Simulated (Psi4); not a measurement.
# SiHCl (SMILES [SiH]Cl): TPSSh/cc-pVTZ

What is the vertical singlet–triplet gap of SiHCl at TPSSh/cc-pVTZ? 

The calculation is run with Psi4 1.11.

2 further runs of the same task are left out: 2 that didn't finish.

**1. The structure to begin with**

SiHCl has 3 atoms, charge 0, and is taken as a singlet. SMILES: `[SiH]Cl`. The shape is that of a PBE0-D4/def2-TZVP optimisation.

Bond lengths: Si1–Cl2 2.077 Å, Si1–H3 1.529 Å. Angles: Cl2–Si1–H3 94.7°.

**2. Energy and gradient at TPSSh/cc-pVTZ**

The input, clhsi.dat:

```
memory 2.2 GB

molecule system {
  0 1
  Si    -0.548300     0.570970    -0.233910
  Cl     1.275420     0.352820     0.736230
  H     -0.727130    -0.923790    -0.502320
  units angstrom
  symmetry c1
}

set {
  reference            rks
  puream               true
  e_convergence        1e-09
  d_convergence        1e-08
  scf_type             pk
  dft_radial_points    99
  dft_spherical_points 590
}

energy_value, wavefunction = gradient('tpssh/cc-pVTZ', return_wfn=True)
```

On the command line:

```sh
$ psi4 -i clhsi.dat -o clhsi.out -n 1
```

clhsi.out:

```text
[...]
  Running in c1 symmetry.
[...]
  Nuclear repulsion =   68.835515998020284
[...]
  Multiplicity = 1
[...]
  Nalpha       = 16
  Nbeta        = 16
[...]
    Number of basis functions: 82
[...]
   @RKS iter   1:  -750.30685707883765   -2.53457e-01   3.75203e-03 DIIS/ADIIS
[...]
   @RKS iter  10:  -750.34374218224627   -8.86757e-12   7.69550e-09 DIIS
[...]
    Orbital Energies [Eh]
    ---------------------
    Doubly Occupied:
       1A   -101.408081     2A    -66.057054     3A     -9.388601
       4A     -7.133918     5A     -7.131615     6A     -7.128486
       7A     -5.267275     8A     -3.619622     9A     -3.614492
      10A     -3.608715    11A     -0.811070    12A     -0.494297
      13A     -0.370121    14A     -0.339516    15A     -0.328369
      16A     -0.238169
[...]
  @RKS Final Energy:  -750.34374218224627
   => Energetics <=
    Nuclear Repulsion Energy =             68.8355159980202842
    One-Electron Energy =               -1174.0572175119373242
    Two-Electron Energy =                 399.5713315663181788
    DFT Exchange-Correlation Energy =     -44.6933722346475761
    Empirical Dispersion Energy =           0.0000000000000000
    VV10 Nonlocal Energy =                  0.0000000000000000
    Total Energy =                       -750.3437421822463875
[...]
 Multipole Moments:
 ------------------------------------------------------------------------------------
     Multipole            Electronic (a.u.)      Nuclear  (a.u.)        Total (a.u.)
 ------------------------------------------------------------------------------------
 L = 1.  Multiply by 2.5417464519 to convert [e a0] to [Debye]
 Dipole X            :          1.8534370           -2.2079082           -0.3544712
 Dipole Y            :          1.1303432           -1.2013293           -0.0709860
 Dipole Z            :         -0.0000000           -0.0000000           -0.0000000
 Magnitude           :                                                    0.3615091
[...]
  -Total Gradient:
     Atom            X                  Y                   Z
    ------   -----------------  -----------------  -----------------
       1        0.005613424644     0.000435421163    -0.000000000000
       2       -0.005683722251     0.000432540375    -0.000000000000
       3        0.000070889364    -0.000867270492     0.000000000000
[...]
```

It took 1.9 min on 1 thread of Intel Xeon at 2.50GHz (Skylake/Cascade Lake), shared host; peak memory 1.4 GiB.

**3. The triplet, same level**

The input, run.py:

```python
import psi4

psi4.set_memory('2200 MB')
psi4.set_num_threads(1)
psi4.core.set_output_file('psi4.out', False)

geom = psi4.geometry("""
0 3
Si    -1.03613683     1.07897693    -0.44202584
Cl     2.41019449     0.66673317     1.39127306
H     -1.37407656    -1.74571010    -0.94924723
units au
symmetry c1
no_reorient
no_com
""")

psi4.set_options({
    'basis': 'cc-pVTZ',
    'reference': 'uks',
    'puream': True,
    'e_convergence': 1e-09,
    'd_convergence': 1e-08,
    'scf_type': 'pk',
    'dft_radial_points': 99,
    'dft_spherical_points': 590,
    'maxiter': 100,
})

E, wfn = psi4.gradient('tpssh', molecule=geom, return_wfn=True)
print('gradient / Eh bohr^-1')
print(E.np.round(6))
print(f'energy = {wfn.energy():.10f} Eh')
```

On the command line:

```sh
$ python run.py
```

psi4.out:

```text
[...]
  Running in c1 symmetry.
[...]
  Nuclear repulsion =   68.835516131216565
[...]
  Multiplicity = 3
[...]
  Nalpha       = 17
  Nbeta        = 15
[...]
    Number of basis functions: 82
[...]
   @UKS iter   1:  -750.24823425909267   -1.94834e-01   3.76404e-03 DIIS/ADIIS
[...]
   @UKS iter  13:  -750.29064479831436   -1.36424e-12   2.96807e-09 DIIS
[...]
   @S^2 Observed:                2.004745804E+00
[...]
    Orbital Energies [Eh]
    ---------------------
    Alpha Occupied:
       1A   -101.410289     2A    -66.060964     3A     -9.390152
       4A     -7.137037     5A     -7.131604     6A     -7.131243
       7A     -5.272946     8A     -3.622456     9A     -3.621629
      10A     -3.619310    11A     -0.813900    12A     -0.516267
      13A     -0.385193    14A     -0.341586    15A     -0.340705
      16A     -0.284429    17A     -0.185092
    Alpha Virtual:
      18A     -0.035049    19A      0.019406    20A      0.132434
      21A      0.152657    22A      0.163200    23A      0.176693
      24A      0.192133    25A      0.204441    26A      0.229204
[...]
  @UKS Final Energy:  -750.29064479831436
   => Energetics <=
    Nuclear Repulsion Energy =             68.8355161312165649
    One-Electron Energy =               -1173.9258431268292497
    Two-Electron Energy =                 399.4967716726773688
    DFT Exchange-Correlation Energy =     -44.6970894753790162
    Empirical Dispersion Energy =           0.0000000000000000
    VV10 Nonlocal Energy =                  0.0000000000000000
    Total Energy =                       -750.2906447983143607
[...]
 Multipole Moments:
 ------------------------------------------------------------------------------------
     Multipole            Electronic (a.u.)      Nuclear  (a.u.)        Total (a.u.)
 ------------------------------------------------------------------------------------
 L = 1.  Multiply by 2.5417464519 to convert [e a0] to [Debye]
 Dipole X            :        -25.5292843           25.0933142           -0.4359702
 Dipole Y            :        -24.5951300           24.6944308            0.0993008
 Dipole Z            :        -16.7405614           16.5140330           -0.2265284
 Magnitude           :                                                    0.5012442
[...]
  -Total Gradient:
     Atom            X                  Y                   Z
    ------   -----------------  -----------------  -----------------
       1       -0.008570168275     0.021539463467    -0.002214387022
       2       -0.003256293106    -0.010397800915    -0.002965083471
       3        0.011829196443    -0.011140241882     0.005181125183
[...]
```

On the terminal:

```text
gradient / Eh bohr^-1
[[-0.00857   0.021539 -0.002214]
 [-0.003256 -0.010398 -0.002965]
 [ 0.011829 -0.01114   0.005181]]
energy = -750.2906447983 Eh
```

Wall time 2.4 min (1 thread of Intel Xeon at 2.50GHz (Skylake/Cascade Lake), shared host); peak memory 1.4 GiB.

**4. Summary of results**

Level: TPSSh/cc-pVTZ.

```
                                        quantity          value
                           singlet: total energy  -750.34374 Eh
                          singlet: dipole moment         0.92 D
                            singlet: HOMO energy       -6.48 eV
                            singlet: LUMO energy       -3.41 eV
                          singlet: HOMO–LUMO gap        3.07 eV
               singlet: largest force on an atom     0.293 eV/Å
                           triplet: total energy  -750.29064 Eh
                          triplet: dipole moment         1.27 D
     triplet: HOMO energy (highest over α and β)       -5.04 eV
      triplet: LUMO energy (lowest over α and β)       -4.90 eV
                                   triplet: ⟨S²⟩          2.005
               triplet: largest force on an atom     1.197 eV/Å
vertical energy of the triplet above the singlet       1.445 eV
```

At this shape the triplet lies 1.44 eV (33 kcal/mol) above the singlet. The largest force (singlet) is 0.29 eV/Å: the shape isn't a stationary point for this species at this level.
